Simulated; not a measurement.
bcc Cs, treated with PBE (plane waves, PAW).

A relaxed, unreconstructed slab of the (210) face has 10 atoms, two equal faces of 84.789 Å² each and an energy of -56706.8969 eV. A bulk cell of 10 atoms with the same orientation and in-plane k mesh has -56707.6441 eV. Energies are extrapolated to zero smearing.

Numerical settings: plane-wave cutoff 500 eV, 10×4×1 k mesh (along the axes of the cell as run), Fermi–Dirac smearing 0.1 eV, scalar-relativistic PAW data made under PBE.

Worked out: γ = (E_slab − N E_bulk per atom)/2A = [-56706.8969 − 10 × (-56707.6441/10)]/(2 × 84.789) = 0.0044 eV/Å². With 16.022 J/m² per eV/Å² this is 0.07 J/m², or 0.37 eV per surface cell and face.
